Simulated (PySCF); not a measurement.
Donors bound to B(CH3)3. All species are isolated molecules in the gas phase. One relaxed conformer stands for each flexible species; it need not be the lowest. Strings in code marks are SMILES.

All values below come from M06-2X/def2-TZVP // B3LYP-D3(BJ)/def2-SVP run with PySCF. All candidates: neutral, multiplicity 1. Excitations are Tamm–Dancoff values on a coarser integration grid. The basis has no diffuse functions, so Rydberg states are missing or too high.

```json
{
  "dipole_moment": "1.72 D",
  "S1 excitation (TDA)": "7.36 eV",
  "HOMO": "-9.61 eV"
}
```

Problem. Which member has these values?
(A) `CSC`
(B) `C#N`
(C) [B(CH3)3(CH3CN)]
(D) `CO`

Solution. D, `CO`. The others give `C#N`: 3.07 D, 7.16 eV, -11.77 eV; `CSC`: 1.57 D, 5.36 eV, -7.48 eV; [B(CH3)3(CH3CN)]: 7.38 D, 5.99 eV, -8.32 eV
